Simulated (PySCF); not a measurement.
Gas-phase reaction: 2 Si2H6 + 3 C4H8 (1-butene) → 4 CH3SiH3 + 4 C2H3 (vinyl)

Energies from PySCF, thermal terms from the rigid-rotor harmonic-oscillator model, ideal gas at 1 bar. † marks an energy on the PBE0/def2-TZVP geometry and frequencies; other levels use their own. 6-31G* has spherical d functions here. Open shells (unrestricted): C2H3 (vinyl) (multiplicity 2); the rest are closed-shell singlets. B3LYP is the form with VWN-RPA correlation.

| level | ΔH°(298 K), kJ |
|---|---|
| B3LYP/6-31G* | 925 |
| BLYP/def2-TZVP† | [?] |
| M06-2X/def2-TZVP† | 921 |
| PBE/def2-SVP | 977 |
| PBE/def2-TZVP† | 917 |
| PBE0/def2-QZVP† | 921 |
| PBE0/def2-SVP† | [?] |
| PBE0/def2-TZVP | 926 |
| LDA/def2-TZVP† | [?] |
| ωB97M-V/def2-TZVP† | [?] |
| ωB97X-V/def2-TZVP† | 952 |

Q: Fill in the missing entries.

A: 
- BLYP/def2-TZVP†, ΔH°(298 K), kJ: 811
- PBE0/def2-SVP†, ΔH°(298 K), kJ: 978
- LDA/def2-TZVP†, ΔH°(298 K), kJ: 1117
- ωB97M-V/def2-TZVP†, ΔH°(298 K), kJ: 928
